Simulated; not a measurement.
Job for the program: R-CCSD(T)/aug-cc-pV(T+d)Z on CH4S (SMILES CS). Files ending in .json are basis or fitting sets from the Basis Set Exchange.

Input:
```yaml
crystal:
  periodic: [false, false, false]
  atoms:
    - {symbol: C, position_ang: [0.90059686, 0.72766348, 3.08637256]}
    - {symbol: S, position_ang: [-0.73699858, -0.07169051, 3.06999601]}
    - {symbol: H, position_ang: [0.90601075, 1.60187676, 3.73383551]}
    - {symbol: H, position_ang: [1.59349010, -0.01030070, 3.48716050]}
    - {symbol: H, position_ang: [1.21811711, 0.99783166, 2.08128226]}
    - {symbol: H, position_ang: [-1.42547954, 0.97031069, 2.57631322]}
basis:
  gaussian:
    orbitals: aug-cc-pV_T+d_Z.json
magnetization: {spin_polarized: false}
correlation: {method: ccsd_t, electrons: outside_noble_gas}
scf: {lower_state_search: off}
```

Output:

```
WARN dft: RAYON_NUM_THREADS=2 ignored (pool sized by the plan → 2); use --threads N
Functional definition: HF
these checks for a lower state are left out or cut short: stability, starts, cluster_reference, orbital_swaps, neighbouring_geometries, increment
integrals: 0.75 GiB planned
1079 factors; integrals over basis functions are off by at most 9.3e-4 eV
mean field: 0.47 GiB planned
mean field evaluation 1: about -11910.7765 eV, gradient 2.1e1 eV
mean field evaluation 2: about -11910.7778 eV, gradient 2.1e1 eV
mean field evaluation 4: about -11912.0212 eV, gradient 2.5e0 eV
mean field evaluation 8: about -11912.0470 eV, gradient 1.3e-4 eV
mean field -11912.04703931 eV, -437.7596544190 hartree, gradient 6.6e-6 eV, S^2 0.000000; 0 other end points of the search recorded, 0 dependent functions left out
6 core orbitals not correlated
reference -11912.04703931 eV, -437.7596544190 hartree; 7, 7 occupied and 180, 180 virtual orbitals, 1079 factors
second order -10.08870965 eV of doubles, -0.00000000 eV of singles
coupled cluster: 2.04 GiB planned
cycle   1  -10.68685070 eV  change   -6.0e-1 eV  update   6.4e-2
cycle   2  -10.96604422 eV  change   -2.8e-1 eV  update   1.9e-2
cycle   3  -10.99840969 eV  change   -3.2e-2 eV  update   6.6e-3
cycle   4  -10.99708292 eV  change    1.3e-3 eV  update   1.7e-3
cycle   5  -10.99677898 eV  change    3.0e-4 eV  update   4.9e-4
cycle   6  -10.99670761 eV  change    7.1e-5 eV  update   1.6e-4
cycle   7  -10.99668627 eV  change    2.1e-5 eV  update   5.5e-5
cycle   8  -10.99668900 eV  change   -2.7e-6 eV  update   2.0e-5
cycle   9  -10.99668748 eV  change    1.5e-6 eV  update   6.1e-6
perturbative correction -0.45439150 eV, -0.0166985795 hartree
Total energy: -11923.49811828 eV, -438.1804738096 hartree
Checks for a lower state left out: stability, starts, cluster_reference, orbital_swaps, neighbouring_geometries, increment
```

The run converged.

Cost: very roughly 60 core-seconds.
